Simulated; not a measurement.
The Cl1–H2 bond of HCl is stretched (multiplicity 1).


Cores are frozen in the correlated methods.

The values were computed with an electronic-structure code.

FIC-MRCISD+Q on CASSCF(8,5)/cc-pV(T+d)Z, total energies (hartree):

| R (Å) | CASSCF | MRCISD | weight c² of the reference |
|---|---|---|---|
| 1.282 | -460.125201 | -460.323835 | 0.93215 |
| 2.244 | -460.011695 | -460.197374 | 0.93222 |
| 5.128 | -459.979679 | -460.159855 | 0.93408 |

Task: Add the Davidson correction (E_MRCISD − E_CASSCF)(1 − c²)/c² and give the energies above the first point at the three levels.

Result: 
Corrections (hartree): -0.014458, -0.013500, -0.012716. Above the first point (kcal/mol):
- R = 2.244 Å: CASSCF 71.2, MRCISD 79.4, with the correction 80.0
- R = 5.128 Å: CASSCF 91.3, MRCISD 102.9, with the correction 104.0
